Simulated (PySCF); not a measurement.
An unknown shows these calculated signals:

¹H NMR (400 MHz, computed): δ 9.65 (d, 1H), 2.22 (m, 1H), 1.04 (d, 6H).

¹³C{¹H} NMR (computed): δ 211.9 (CH), 46.5 (CH), 18.4 (CH3).

[PySCF: PBE0-D3(BJ)/def2-TZVP structure; GIAO B97-2/pcSseg-2 shieldings; single conformer; equivalent nuclei averaged; no solvent model; no relativistic terms]

Chemical shifts δ = σref − σ; TMS for ¹H (σ = 31.64 ppm), ¹³C (σ = 185.38 ppm), all at this level.

Which of these does the molecule contain: a C≡C triple bond, a heteroaromatic ring, an aldehyde, a (CH3)2CH unit, an amide?

## Answers


- A C≡C triple bond: no.
- A heteroaromatic ring: no.
- An aldehyde: yes (δC 211.9; δH 9.65 (d)).
- A (CH3)2CH unit: yes (δC 18.4, 46.5; δH 1.04 (d), 2.22 (m)).
- An amide: no.

The data belong to SMILES C(C)(C)C=O, C4H8O; they needn't prove each group on their own.

Carbon signals by region: 1 in the far downfield region (above 160 ppm), 2 below 50 ppm. Above 160 ppm: 211.9, aldehyde carbonyl carbon.

Shifts are as computed. Against solution values, carbons near 30 ppm lie about +3 ppm off and those near 130 ppm about +7 ppm. Of 1211 compounds with measured shifts, 218 miss one by over three times the rms of a fit or turn the order of signals round; such compounds aren't used in these exercises. Multiplicities follow the n + 1 count of equivalent neighbours, as no J values were calculated; m marks all less simple cases, F and P coupling included.

Timing: the B97-2/pcSseg-2 NMR shielding run behind this (13 atoms in its input) took 24 s of wall time on one thread of Arm Neoverse V2, with a peak memory of 1.1 GiB. The host was shared, so the time is rough.
